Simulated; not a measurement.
`CCCNC` and `CCCCCl` differ in one atom or group.

PBE0-D4/def2-TZVP geometries, multiplicity 1. Each molecule was computed in one conformer, which needn't be the lowest.

```json
{"property": "LUMO energy (PBE0/def2-TZVPP) / eV", "`CCCNC`": "1.15"}
{"property": "LUMO energy (PBE/def2-TZVPP) / eV", "`CCCNC`": "0.34"}
{"property": "LUMO energy (B3LYP/def2-TZVPP) / eV", "`CCCNC`": "0.81"}
{"property": "ideal-gas entropy at 298 K and 1 bar (rigid rotor, harmonic PBE0-D4/def2-TZVP) / J/(mol·K)", "`CCCNC`": "335"}
{"property": "size of the dipole moment (B3LYP/def2-TZVPP) / D", "`CCCNC`": "0.95"}
{"property": "HOMO–LUMO gap (PBE0/def2-TZVPP) / eV", "`CCCNC`": "7.51"}
```

Problem. What does the change do to each property? (Best estimate.)

Solution. The calculation gave: 
```tsv
property	`CCCCCl`	shift
LUMO energy (PBE0/def2-TZVPP) / eV	0.97	-0.18
LUMO energy (PBE/def2-TZVPP) / eV	-0.11	-0.45
LUMO energy (B3LYP/def2-TZVPP) / eV	0.66	-0.15
ideal-gas entropy at 298 K and 1 bar (rigid rotor, harmonic PBE0-D4/def2-TZVP) / J/(mol·K)	337	2
size of the dipole moment (B3LYP/def2-TZVPP) / D	1.97	1.02
HOMO–LUMO gap (PBE0/def2-TZVPP) / eV	9.19	1.68
```

With PBE0 the HOMO falls by 1.86 eV and the LUMO falls by 0.18 eV, so the gap widens by about 1.68 eV. PBE moves the HOMO by -1.86 eV and ωB97M-V by -1.80 eV. The zero-point energy changes by -68.1 kJ/mol with -6 modes. Dipoles are sizes alone; their direction can turn.

B3LYP here is the variant with VWN-RPA as its local correlation; programs differ in this.

Positive LUMOs are unbound, so they and the gaps depend on the basis.

Wall times of runs on species here (14 to 16 atoms): PBE0-D4/def2-TZVPP single point (2 runs), 1.9 to 3.2 s each; B97M-V/def2-TZVPP single point (2 runs), 4.7 to 6 s each; wB97M-V/def2-TZVPP single point (2 runs), 6.5 to 9.5 s each; PBE0-D4/def2-TZVP relaxation (2 runs), 12 to 18 s each; PBE0-D4/def2-TZVP vibrational analysis (2 runs), 2 to 2.6 min each. They ran on 4 threads of Intel Xeon 6975P-C or Intel Xeon Platinum 8581C. The hosts were shared, and the program was a development build.
